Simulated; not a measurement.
Two structures of C₄H₇N, singlet, reached by relaxing down either side of one saddle point (PBE0-D4/def2-TZVP). Energies are electronic, without zero-point energy. Program: an electronic-structure code. Basis: def2-TZVPP and def2-QZVPP. Cores are frozen in the correlated methods. Extrapolation: Hartree–Fock as exp(−7.88 √X), correlation as X^−2.97. First:

H1  (0.138, -2.260, -0.845)
C2  (0.488, -1.363, -0.338)
C3  (-0.589, -0.324, -0.377)
C4  (-0.336, 0.981, 0.252)
C5  (0.790, 1.334, 0.863)
N6  (-1.690, -0.607, -0.953)
H7  (1.395, -1.003, -0.830)
H8  (0.753, -1.612, 0.693)
H9  (-1.159, 1.691, 0.191)
H10  (0.906, 2.317, 1.305)
H11  (1.634, 0.658, 0.945)
H12  (-2.330, 0.188, -0.906)
(Å)

Second:

H1  (-1.283, -1.443, -1.634)
C2  (0.746, -1.346, -0.056)
C3  (-0.246, -0.457, -0.194)
C4  (-0.297, 0.794, 0.576)
C5  (0.754, 1.555, 0.857)
N6  (-1.362, -0.666, -0.997)
H7  (0.782, -2.253, -0.648)
H8  (1.513, -1.199, 0.691)
H9  (-1.288, 1.099, 0.908)
H10  (0.651, 2.457, 1.448)
H11  (1.746, 1.298, 0.503)
H12  (-1.715, 0.161, -1.454)
(Å)

Q: Which bonds change from the first to the second?

A: C₄H₇N (C=CC(C)=N) → C₄H₇N (C=CC(=C)N); bonds formed: H1–N6; bonds broken: H1–C2.

Q: Give the saddle point's structure and its height above each. (To be estimated.)

A: The calculation gives: 66.76 kcal/mol above the first and 61.52 kcal/mol above the second (CCSD(T) at an estimated basis limit (MP2 extrapolated from triple and quadruple zeta, plus CCSD(T) − MP2 in triple zeta)).
| atom | x (Å) | y (Å) | z (Å) |
| --- | --- | --- | --- |
| H1 | -0.7286 | -1.8329 | -0.8881 |
| C2 | 0.5699 | -1.3814 | -0.2340 |
| C3 | -0.3823 | -0.3069 | -0.2279 |
| C4 | -0.3234 | 1.0095 | 0.3890 |
| C5 | 0.7800 | 1.4702 | 0.9718 |
| N6 | -1.4294 | -0.7614 | -0.8878 |
| H7 | 1.0827 | -1.4597 | -1.1923 |
| H8 | 1.2252 | -1.5530 | 0.6170 |
| H9 | -1.2313 | 1.6071 | 0.3836 |
| H10 | 0.8054 | 2.4389 | 1.4568 |
| H11 | 1.6883 | 0.8774 | 0.9759 |
| H12 | -2.0565 | -0.1079 | -1.3639 |

No T1 diagnostic of these runs exceeds 0.017. The restricted Hartree–Fock reference is unstable towards an unrestricted one at one or more of these structures.

For scale, one of the runs: CCSD(T)/def2-TZVPP, 253 basis functions (an equivalent command: `dft run in.yaml --threads 4`). Time: 2.6 min of wall clock on 4 CPU threads; the host was shared. Peak host memory: 5.9 GiB.
